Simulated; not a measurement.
Bond length: LDA/6-31G* against CCSD(T) for 6 species with Si–H bonds (Å; each level at its own relaxed geometries; where no basis is named, def2-TZVP; correlated levels with the program's default frozen cores; DFT functionals carry a dispersion term only where D3 is named; B3LYP without a tag has the VWN-RPA local term).

```
species                  quantity  LDA/6-31G*
-----------------  --------------  ----------
SiH4, singlet      mean Si–H bond       1.499
[H3OSi]+, singlet  mean Si–H bond       1.488
disilane, singlet  mean Si–H bond       1.502
SiHF, singlet      mean Si–H bond       1.567
H2Si, singlet      mean Si–H bond       1.548
[SiH2F]+, singlet  mean Si–H bond       1.490
```

Predict the sign and size of the difference between LDA/6-31G* and CCSD(T) for these rows.

Over these rows LDA/6-31G* lies above CCSD(T) in 6 and below it in 0. Mean signed difference +0.026 Å (median +0.027), mean absolute 0.026 Å. Range: +0.018 (SiH4, singlet) to +0.038 (SiHF, singlet); nearest: SiH4, singlet; disilane, singlet. Mean absolute difference of the other levels: B3LYP/6-31G* 0.009. Closest to frozen-core CCSD(T)/def2-TZVP on these rows: B3LYP/6-31G* (levels within 20 % of the best count alike).

| species | quantity | LDA/6-31G* | B3LYP/6-31G* | CCSD(T) | LDA/6-31G* − CCSD(T) |
|---|---|---|---|---|---|
| SiH4, singlet | mean Si–H bond | 1.499 | 1.486 | 1.481 | +0.018 |
| [H3OSi]+, singlet | mean Si–H bond | 1.488 | 1.469 | 1.463 | +0.025 |
| disilane, singlet | mean Si–H bond | 1.502 | 1.489 | 1.484 | +0.018 |
| SiHF, singlet | mean Si–H bond | 1.567 | 1.547 | 1.529 | +0.038 |
| H2Si, singlet | mean Si–H bond | 1.548 | 1.531 | 1.518 | +0.029 |
| [SiH2F]+, singlet | mean Si–H bond | 1.490 | 1.470 | 1.462 | +0.028 |

CCSD(T) is a level with limits of its own, so these are differences from it and not errors. How the rows were picked: each rests on the lowest structure that CCSD(T) found for a species, here main-group singlets alone whose bonds of this kind lie within 0.06 Å of each other, and only if it has the bonds drawn (isomer and cluster sets apart). 7 such values of this class stand on points that pass the checks (modes over 15 cm⁻¹, clear bonding, no singlet with degenerate open orbitals and, where defined, T1 under 0.022 for singlets or 0.03 for open shells and <S²> within 0.1 of the pure value); d metals and atoms beyond krypton are not taken. For 6 of them LDA/6-31G* reaches like points (same bonds, angles within 12°, torsions within 30°, angle sums at three-coordinate atoms within 8°) that pass too; the other 1 are left out, so the spread may be understated. All of them are shown. Differences are taken before rounding.

SiHF, singlet, H2Si, singlet: The log notes that the restricted HF determinant, a minimum among restricted ones, is lowered by spin polarisation, as is common in HF with low-lying triplets, stretched bonds or diradicals.
